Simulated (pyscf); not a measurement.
PySCF, gas phase, ωB97X-D3(BJ)/def2-SVP geometries.

**Question.** For the elementary gas-phase step `[NH2][BH][Cl]` + `[H][H]` → `[BH2][Cl]` + `[NH3]` (singlet surface; B–N, H–H broken, B–H, H–N formed), what barrier and reaction energy does ωB97M-D3(BJ)/def2-TZVP give, measured from the separated reactants?

**Answer.** ΔE‡ = 175.6 kJ/mol, ΔE = +123.0 kJ/mol. Zero-point energy shifts the barrier by +14.7 kJ/mol. It is a four-centre exchange, with an imaginary mode of 1410i cm⁻¹. On the product side the descent ends in an adduct with a B–N contact, 127.7 kJ/mol under the separated species and 181.2 kJ/mol under the saddle at ωB97X-D3(BJ)/def2-TZVP. What is counted as broken (B–N) persists as a longer contact in the product adduct; parting that adduct is a step of its own. At the saddle there is also a short B–H contact that neither side keeps. One saddle was located; it need not be the lowest between these sides.
